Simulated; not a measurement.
Breaking the C1–O2 bond in CH2O (SMILES C=O) (multiplicity 1 held, fragments rigid). Energies count from the point at 1.199 Å.
Geometry at that point (charge 0, multiplicity 1):
```xyz
4

C     -0.5167     0.0983     0.0005
O      0.6610    -0.1258    -0.0006
H     -1.2694    -0.7141     0.0007
H     -0.9186     1.1303     0.0013
```

U- levels take the lowest unrestricted solution at each point, which mixes spins at long bonds. Active spaces are followed from a long bond inwards. Levels need not reach the same state.

Frozen-core correlation.

Programs: an electronic-structure code with Gaussian orbitals.

Energies in kcal/mol.

```json
[
 {"R (Å)": "0.959", "U-SCS-MP2/cc-pVDZ": "115.8", "U-CCSD/cc-pVDZ": "114.5", "U-CCSD(T)/cc-pVDZ": "116.3", "FIC-NEVPT4(SD) on CASSCF(4,4)/cc-pVDZ": "116.6", "FIC-MRCISD+Q on CASSCF(4,4)/cc-pVDZ": "116.4"},
 {"R (Å)": "1.079", "U-SCS-MP2/cc-pVDZ": "24.1", "U-CCSD/cc-pVDZ": "23.3", "U-CCSD(T)/cc-pVDZ": "24.3", "FIC-NEVPT4(SD) on CASSCF(4,4)/cc-pVDZ": "24.6", "FIC-MRCISD+Q on CASSCF(4,4)/cc-pVDZ": "24.5"},
 {"R (Å)": "1.199", "U-SCS-MP2/cc-pVDZ": "0.0", "U-CCSD/cc-pVDZ": "0.0", "U-CCSD(T)/cc-pVDZ": "0.0", "FIC-NEVPT4(SD) on CASSCF(4,4)/cc-pVDZ": "0.0", "FIC-MRCISD+Q on CASSCF(4,4)/cc-pVDZ": "0.0"},
 {"R (Å)": "1.319", "U-SCS-MP2/cc-pVDZ": "26.3", "U-CCSD/cc-pVDZ": "9.2", "U-CCSD(T)/cc-pVDZ": "8.4", "FIC-NEVPT4(SD) on CASSCF(4,4)/cc-pVDZ": "7.1", "FIC-MRCISD+Q on CASSCF(4,4)/cc-pVDZ": "7.2"},
 {"R (Å)": "1.439", "U-SCS-MP2/cc-pVDZ": "55.7", "U-CCSD/cc-pVDZ": "32.4", "U-CCSD(T)/cc-pVDZ": "30.4", "FIC-NEVPT4(SD) on CASSCF(4,4)/cc-pVDZ": "27.6", "FIC-MRCISD+Q on CASSCF(4,4)/cc-pVDZ": "27.9"},
 {"R (Å)": "1.618", "U-SCS-MP2/cc-pVDZ": "94.3", "U-CCSD/cc-pVDZ": "72.9", "U-CCSD(T)/cc-pVDZ": "70.3", "FIC-NEVPT4(SD) on CASSCF(4,4)/cc-pVDZ": "64.6", "FIC-MRCISD+Q on CASSCF(4,4)/cc-pVDZ": "65.1"},
 {"R (Å)": "1.798", "U-SCS-MP2/cc-pVDZ": "132.7", "U-CCSD/cc-pVDZ": "107.6", "U-CCSD(T)/cc-pVDZ": "106.3", "FIC-NEVPT4(SD) on CASSCF(4,4)/cc-pVDZ": "98.4", "FIC-MRCISD+Q on CASSCF(4,4)/cc-pVDZ": "99.0"},
 {"R (Å)": "2.098", "U-SCS-MP2/cc-pVDZ": "163.8", "U-CCSD/cc-pVDZ": "144.3", "U-CCSD(T)/cc-pVDZ": "145.3", "FIC-NEVPT4(SD) on CASSCF(4,4)/cc-pVDZ": "137.9", "FIC-MRCISD+Q on CASSCF(4,4)/cc-pVDZ": "138.6"},
 {"R (Å)": "2.398", "U-SCS-MP2/cc-pVDZ": "171.5", "U-CCSD/cc-pVDZ": "158.8", "U-CCSD(T)/cc-pVDZ": "162.2", "FIC-NEVPT4(SD) on CASSCF(4,4)/cc-pVDZ": "156.8", "FIC-MRCISD+Q on CASSCF(4,4)/cc-pVDZ": "157.6"},
 {"R (Å)": "2.757", "U-SCS-MP2/cc-pVDZ": "174.1", "U-CCSD/cc-pVDZ": "163.3", "U-CCSD(T)/cc-pVDZ": "167.7", "FIC-NEVPT4(SD) on CASSCF(4,4)/cc-pVDZ": "164.8", "FIC-MRCISD+Q on CASSCF(4,4)/cc-pVDZ": "165.5"},
 {"R (Å)": "3.237", "U-SCS-MP2/cc-pVDZ": "175.1", "U-CCSD/cc-pVDZ": "164.7", "U-CCSD(T)/cc-pVDZ": "169.2", "FIC-NEVPT4(SD) on CASSCF(4,4)/cc-pVDZ": "167.6", "FIC-MRCISD+Q on CASSCF(4,4)/cc-pVDZ": "168.4"},
 {"R (Å)": "3.836", "U-SCS-MP2/cc-pVDZ": "175.5", "U-CCSD/cc-pVDZ": "165.2", "U-CCSD(T)/cc-pVDZ": "169.7", "FIC-NEVPT4(SD) on CASSCF(4,4)/cc-pVDZ": "168.4", "FIC-MRCISD+Q on CASSCF(4,4)/cc-pVDZ": "169.2"}
]
```

Doubts at one or more of the structures used: a spin-contaminated determinant (U-SCS-MP2/cc-pVDZ, U-CCSD/cc-pVDZ, U-CCSD(T)/cc-pVDZ); T1 above 0.05 (U-CCSD/cc-pVDZ, U-CCSD(T)/cc-pVDZ); the program's own flag: large difference (U-CCSD/cc-pVDZ, U-CCSD(T)/cc-pVDZ).
